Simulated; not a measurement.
## C₄H₃, SMILES C#C[C]=C: vertical energies of changing the electron count, step by step

With the program's Python interface.

The cells in order, each with its output:

In [1]:
```python
import dft as az
```

In [2]:
```python
def energy_of(molecule, charge=0, unpaired=0):
    calc = molecule.calculation().basis(gaussian='def2-SVPD').functional('b3lyp')
    if charge:
        calc = calc.charge(charge)
    if unpaired:
        calc = calc.spin('collinear', total=unpaired)
    report = calc.run(threads=1, pin='off').report
    if report['published_state_doubts']:
        print('  doubts:', report['published_state_doubts'])
    return report['free_energy_ev']
```

In [3]:
```python
GEOMETRY = '''
C     1.90880   -0.03260   -0.61780
C     0.77750   -0.36800   -0.37080
C    -0.57170   -0.76920   -0.07660
C    -1.43220    0.07390    0.48010
H     2.90190    0.26200   -0.83450
H    -1.14350    1.08810    0.72910
H    -2.44080   -0.25430    0.69050
'''

mol = az.Crystal.molecule()
for line in GEOMETRY.strip().splitlines():
    symbol, *xyz = line.split()
    mol = mol.atom(symbol, [float(v) for v in xyz])
```

In [4]:
```python
parent = energy_of(mol, 0, 1)
cation = energy_of(mol, 1, 0)
print(f'E(N)   = {parent:.5f} eV')
print(f'E(N-1) = {cation:.5f} eV  (0 unpaired)')
print(f'vertical ionisation energy {cation - parent:.3f} eV')
anion = energy_of(mol, -1, 0)
print(f'E(N+1) = {anion:.5f} eV  (0 unpaired)')
print(f'vertical electron affinity {parent - anion:.3f} eV' + ('' if anion < parent else ' (unbound in this basis)'))
print(f'fundamental gap IP - EA = {cation + anion - 2 * parent:.3f} eV')
```
```text
E(N)   = -4189.13210 eV
E(N-1) = -4179.48650 eV  (0 unpaired)
vertical ionisation energy 9.646 eV
E(N+1) = -4190.48726 eV  (0 unpaired)
vertical electron affinity 1.355 eV
fundamental gap IP - EA = 8.290 eV
```

At this unrelaxed geometry removing an electron costs 9.65 eV and adding one releases 1.36 eV.

Reading the output:
- The settings weren't tested for convergence.
- The geometry is a force-field or estimated start, not a minimum of this method, and the basis set is short of its limit. All parts are taken at fixed geometry, without zero-point energy. At an unrelaxed start these energies can be a whole eV from those at the minimum, and a small affinity can change sign.
- The species is open-shell (spin multiplicity 2).
- b3lyp holds the VWN-RPA fit, as in Gaussian; the form of ORCA and Turbomole is b3lyp5.
- Only the spin states typed were run; another state of an ion can lie lower, by up to an eV or two.
- Hardware and time: 4.5 s on 1 thread of AMD EPYC 9R45 96-Core Processor (Zen 5) (shared host), peak memory 0.26 GiB.
